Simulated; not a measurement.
Bulk modulus (GPa) of 24 elemental metals, computed with PBE (plane waves, PAW) and with HSE06 (PAW). The set holds measured phases with no doubt noted on the run or the magnetic state but for the caveats below. 1 more of the class has both values but isn't in it, for one of these reasons: built or high-temperature cells, doubts on the run or the magnetic state, unlike cells, values of zero, layered or molecular crystals. Solids without a value at one level (not run, failed, or a magnetic order lost), or held back for tests, aren't counted.

All rows, in order of the shift (worked out from unrounded values):

```
solid    PBE  HSE06  shift (%)
------  ----  -----  ---------
bcc Fe   197    166      -15.6
fcc Ni   197    180       -8.8
fcc Cu   141    129       -8.5
bcc Ba  8.70   7.98       -8.3
fcc Ag  91.5   86.5       -5.5
bcc Li  13.9   13.4       -3.8
bcc K   3.58   3.47       -3.1
bcc Na  7.77   7.53       -3.0
bcc Rb  2.78   2.70       -2.9
bcc Cs  1.96   1.92       -1.9
fcc Sr  11.6   11.5       -1.0
fcc Ca  17.4   17.3       -0.4
bcc Ta   194    198       +2.0
fcc Pd   168    175       +4.2
fcc Au   139    146       +5.0
bcc Nb   169    180       +6.2
fcc Al  76.9   82.6       +7.3
fcc Pb  39.2   42.2       +7.6
bcc W    303    335      +10.7
fcc Pt   248    277      +11.6
bcc Mo   259    293      +13.0
fcc Rh   257    291      +13.2
bcc V    182    207      +13.4
fcc Ir   347    397      +14.3
```

The shift from PBE to HSE06 has a median of +0.8 %, and eight in ten lie between -8.5 % and +13.1 %; HSE06 is the larger in 12 of 24. Each level is at its own cell, so the shift holds the change of volume too.

The program's runs of these crystals have no spin polarisation, but for bcc Fe, fcc Ni. A magnetic state wasn't tried for fcc Pd, bcc V, fcc Pt, fcc Rh with meta-GGA or hybrid levels, which favour moments.

Density-functional runs with spin start from parallel moments for bcc Fe, parallel moments for fcc Ni.

Spin–orbit coupling is left out, also for the solids with elements from indium on (bcc Ta, fcc Pt, bcc Ba, bcc W, fcc Ir, bcc Cs, fcc Pb, fcc Au); its size isn't shown.

Each level is taken at its own relaxed cell. The program's density-functional and Hartree–Fock values are scalar-relativistic unless marked +SOC, with PAW data made under PBE.
